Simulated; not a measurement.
Reaction: CH2O (formaldehyde, SMILES O=C) → CH2O (parent SMILES C=O, triplet)
Each species at its own B3LYP-D3(BJ)/def2-TZVP minimum.

Quantity: adiabatic triplet-singlet gap (0 K, harmonic B3LYP-D3(BJ) zero-point energies), in kcal/mol. UHF or UKS for unpaired electrons; spin-orbit terms are left out. CBS(X,Y): correlation extrapolated as X^-3, Hartree-Fock from the larger set (Q,5: extrapolated as (X+1)exp(-9√X)). A bracket is a step between two methods taken in the basis named. Functionals run without relativity, which enters their misses. Double hybrids freeze cores in their MP2 part. 'core' is core correlation in cc-pwCVTZ, 'X2C' scalar relativity in cc-pVTZ-DK, both at CCSD(T). The spin of CH2O (parent SMILES C=O, triplet) was assumed, and the state is the lowest solution found for it.

CCSD(T)/CBS(cc-pVQZ,cc-pV5Z) + [CCSDT(Q) - CCSD(T)]/cc-pVTZ + [CCSDTQ - CCSDT(Q)]/cc-pVDZ + core + X2C gives 72.1 kcal/mol.

Problem. How far off this value is PBE/def2-TZVPD, in which direction, and which of these levels come nearer: r2SCAN/def2-TZVPD, B3LYP/def2-TZVPD, PBE0/def2-TZVPD, B2PLYP/def2-TZVPD, CCSD(T)/CBS(cc-pVQZ,cc-pV5Z) + core + X2C?

Solution. PBE gives 65.2 kcal/mol, 6.9 kcal/mol below it. Differences of the others: r2SCAN/def2-TZVPD -11.6; B3LYP/def2-TZVPD -6.5; PBE0/def2-TZVPD -8.4; B2PLYP/def2-TZVPD -2.4; CCSD(T)/CBS(cc-pVQZ,cc-pV5Z) + core + X2C 0.3 kcal/mol. Nearer than PBE: B3LYP/def2-TZVPD, B2PLYP/def2-TZVPD, CCSD(T)/CBS(cc-pVQZ,cc-pV5Z) + core + X2C.
